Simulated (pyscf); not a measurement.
## Concerted two-bond exchange: H₃C–AlH–CH₃ → H₃C–CH₂–AlH₂

Gas phase, singlet surface, charge 0. Bonds broken: C1–Al2, C3–H8. Bonds formed: C1–C3, Al2–H8. PySCF, gas phase, ωB97X-D3(BJ)/def2-SVP geometries. Correlated levels are frozen-core, on RHF or UHF. ΔMP2 is the change of the MP2 total energy from the triple- to the quadruple-zeta basis.

Transition state (Å):

```xyz
10

C     -1.2654     1.2127     0.4034
Al     0.4109     0.0847     0.3355
C     -0.3558    -1.1791    -1.0073
H     -1.4254     1.8053    -0.5109
H     -2.1835     0.6508     0.6347
H     -1.0893     1.9220     1.2320
H      1.7844     0.7892    -0.0710
H      0.4203    -1.0854     1.4690
H     -0.0968    -1.4960    -2.0351
H     -1.2953    -1.6711    -0.6966
```

One imaginary mode, 492i cm⁻¹; descent along it reached the two sides named.

```tsv
bond	change	reactant side (Å)	saddle	product side
C1–Al2	breaks	1.959	2.022	2.7
C3–H8	breaks	1.106	2.597	3.1
C1–C3	forms	3.4	2.9	1.543
Al2–H8	forms	2.558	1.629	1.591
```

Electronic energies relative to the reactant's lowest structure found, which keeps a soft imaginary mode of 29i cm⁻¹ and so isn't a strict minimum (kJ/mol):

```csv
level,barrier,reaction energy,reverse barrier
ωB97X-D3(BJ)/def2-TZVP,372.7,+61.4,311.3
PBE/def2-TZVP,344.6,+62.7,281.9
r²SCAN/def2-TZVP,352.8,+66.2,286.6
B3LYP-D3(BJ)/def2-TZVP,348.0,+60.3,287.7
PBE0-D3(BJ)/def2-TZVP,368.9,+60.5,308.4
M06-2X/def2-TZVP,375.7,+66.5,309.2
ωB97M-D3(BJ)/def2-TZVP,370.9,+61.9,309.0
HF/def2-TZVP,344.4,+53.3,291.2
MP2/def2-QZVPP,408.2,+64.0,344.2
CCSD/def2-TZVPP,372.3,+59.9,312.4
CCSD(T)/def2-TZVPP,369.4,+60.7,308.7
CCSD(T)/def2-TZVPP + ΔMP2(QZVPP),370.1,+61.6,308.6
```

With CCSD(T)/def2-TZVPP + ΔMP2(QZVPP) energies and thermal terms (ideal gas, 1 atm, RRHO with modes under 100 cm⁻¹ raised to 100, one conformer, R ln 2 for rigid chiral ones), in kJ/mol:

| T (K) | ΔH‡ | ΔG‡ | ΔH | ΔG |
|---|---|---|---|---|
| 298 | 352.9 | 356.5 | +60.2 | +63.7 |
| 600 | 352.8 | 360.2 | +58.3 | +68.0 |
| 900 | 352.4 | 364.0 | +57.8 | +73.1 |
| 1200 | 351.7 | 368.0 | +57.9 | +78.2 |

The same reactants have a lower exit, to CH₄ + H₃C–Al [singlet] (barrier +320.2 kJ/mol at ωB97M-D3(BJ), against +370.9 kJ/mol here). This is the saddle that the search found; another between the same sides may lie lower. The CCSD(T) − MP2 part came from the unnamed code, without density fitting, on the same reference. The largest closed-shell T1 diagnostic is 0.034, which may signal static correlation.
